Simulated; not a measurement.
# C2H2OS: rigid scan of one bond length, by script

How does the energy of C2H2OS change as one bond is stretched? The task is a rigid scan of one bond length, for C2H2OS.

Program: an electronic-structure code, driven from Python. Level of theory: PBE/def2-SVP. These are calculated values, not measurements.

## (1) The system

Bond lengths: O1–C2 1.263 Å, C2–C3 1.278 Å, C2–S4 1.666 Å, C3–S4 1.725 Å, O1–H5 1.000 Å, C3–H6 1.090 Å. Angles: O1–C2–C3 147.3°, O1–C2–S4 142.2°, C3–C2–S4 70.3°, C2–O1–H5 109.6°, C2–C3–S4 65.4°, C2–C3–H6 151.9°, S4–C3–H6 142.3°, C2–S4–C3 44.3°.

The script holds or builds the structure itself.

## (2) Script

c2h2os.py reads:

```python
import dft
import matplotlib.pyplot as plt
import numpy as np

GEOMETRY = """
O    -0.53830    0.47730   -1.31820
C    -0.11700   -0.21980   -0.35280
C     0.32270   -0.24130    0.84740
S     0.32670   -1.77300    0.05420
H    -0.58990    1.43680   -1.04120
H     0.63790    0.25600    1.76440
"""

geometry = dft.Crystal.molecule()
for line in GEOMETRY.strip().splitlines():
    symbol, *xyz = line.split()
    geometry = geometry.atom(symbol, [float(v) for v in xyz])

symbols = [site.symbol for site in geometry.cartesian_sites]
start = np.array([site.position_ang for site in geometry.cartesian_sites])
axis = (start[5] - start[2]) / np.linalg.norm(start[5] - start[2])
moving = [5]
lengths, energies = [0.959, 1.003, 1.046, 1.09, 1.133, 1.177, 1.221, 1.286], []
for length in lengths:
    xyz = start.copy()
    xyz[moving] += (length - np.linalg.norm(start[5] - start[2])) * axis
    point = dft.Crystal.molecule()
    for symbol, xyz in zip(symbols, xyz):
        point = point.atom(symbol, xyz.tolist())
    model = (
        point.calculation()
        .basis(gaussian="def2-SVP")
        .functional("pbe")
    )
    rep = model.run(threads=1, backend="cpu").report
    energies.append(rep["free_energy_ev"])
    print(f"r = {length:6.3f} A  E = {energies[-1]:.5f} eV  <S^2> = {abs(rep['mean_field']['state']['spin_squared']):.3f}")

fit = np.polynomial.Polynomial.fit(lengths, np.array(energies) - min(energies), 4).convert()
roots = [r.real for r in fit.deriv().roots() if abs(r.imag) < 1e-9 and fit.deriv(2)(r.real) > 0]
r_e = min(roots, key=lambda r: abs(r - lengths[int(np.argmin(energies))]))
print(f"minimum of the fit at {r_e:.4f} A, force constant {fit.deriv(2)(r_e):.2f} eV/A^2")
plt.figure(figsize=(4.5, 3))
plt.plot(lengths, np.array(energies) - min(energies), "o-")
plt.xlabel("bond length (A)")
plt.ylabel("E - E(min) (eV)")
plt.tight_layout()
plt.savefig("scan.png", dpi=100)
```

## (3) The input behind the calls

The engine receives this input (first run):

```yaml
crystal:
  periodic: [false, false, false]
  atoms:
    - { symbol: O, position_ang: [-0.5383, 0.4773, -1.3182] }
    - { symbol: C, position_ang: [-0.117, -0.2198, -0.3528] }
    - { symbol: C, position_ang: [0.3227, -0.2413, 0.8474] }
    - { symbol: S, position_ang: [0.3267, -1.773, 0.0542] }
    - { symbol: H, position_ang: [-0.5899, 1.4368, -1.0412] }
    - { symbol: H, position_ang: [0.6000826878722625, 0.1963345516461807, 1.6543794567857384] }
basis:
  gaussian:
    orbitals: def2-SVP
hamiltonian:
  xc: pbe
```

## (4) The run

Launch:

```bash
$ python c2h2os.py
```

What it wrote:

```text
r =  0.959 A  E = -14968.98237 eV  <S^2> = 0.000
r =  1.003 A  E = -14969.22090 eV  <S^2> = 0.000
r =  1.046 A  E = -14969.34383 eV  <S^2> = 0.000
r =  1.090 A  E = -14969.38104 eV  <S^2> = 0.000
r =  1.133 A  E = -14969.34965 eV  <S^2> = 0.000
r =  1.177 A  E = -14969.26378 eV  <S^2> = 0.000
r =  1.221 A  E = -14969.13619 eV  <S^2> = 0.000
r =  1.286 A  E = -14968.89258 eV  <S^2> = 0.000
minimum of the fit at 1.0894 A, force constant 36.31 eV/A^2
```

Wall time 13 s (1 thread of Intel Xeon Platinum 8488C (Sapphire Rapids), shared host); peak memory 0.21 GiB.

## (5) Inputs of later runs

The engine's inputs for some of the other runs:

Run 4, against run 1:

```diff
@@ -9 +9 @@
-    - { symbol: H, position_ang: [0.6000826878722625, 0.1963345516461807, 1.6543794567857384] }
+    - { symbol: H, position_ang: [0.6379733365805695, 0.25611570520785926, 1.764613355470756] }
```

Run 7, against run 1:

```diff
@@ -9 +9 @@
-    - { symbol: H, position_ang: [0.6000826878722625, 0.1963345516461807, 1.6543794567857384] }
+    - { symbol: H, position_ang: [0.6758639852888766, 0.3158968587695377, 1.8748472541557732] }
```

Run 8, against run 1:

```diff
@@ -9 +9 @@
-    - { symbol: H, position_ang: [0.6000826878722625, 0.1963345516461807, 1.6543794567857384] }
+    - { symbol: H, position_ang: [0.6946646888464334, 0.34555926320853847, 1.929543463426965] }
```

Lines on the test bed's own set-up are left out of the output.

## (6) Run by run

The 8 runs, in the order started:

| run | distance (Å) | energy from run 4 (eV) | SCF cycles | CPU time (s) |
| --- | --- | --- | --- | --- |
| 1 | 0.96 | 0.3987 | 17 | 1.2 |
| 2 | 1.00 | 0.1601 | 17 | 1.1 |
| 3 | 1.05 | 0.0372 | 16 | 1.4 |
| 4 | 1.09 | 0.0000 | 16 | 1.5 |
| 5 | 1.13 | 0.0314 | 16 | 1.4 |
| 6 | 1.18 | 0.1173 | 16 | 1.3 |
| 7 | 1.22 | 0.2449 | 16 | 1.4 |
| 8 | 1.29 | 0.4885 | 16 | 1.3 |

## (7) Summary of results

```
                        quantity     value
bond length at the fit's minimum  1.0894 Å
                   runs compared         8
                 range of energy  0.488 eV
      lowest point, distance (Å)      1.09
```

**Reading.** The curve has its lowest point inside the range, at 1.09. The ends stand 0.399 and 0.488 eV above it. The distance scanned is the script's pair 2, 5. The rest of the molecule is held rigid at a force-field or estimated start geometry, and the basis set is modest; single-reference methods fail as a bond breaks. The orbitals are restricted, so S² is zero by construction.
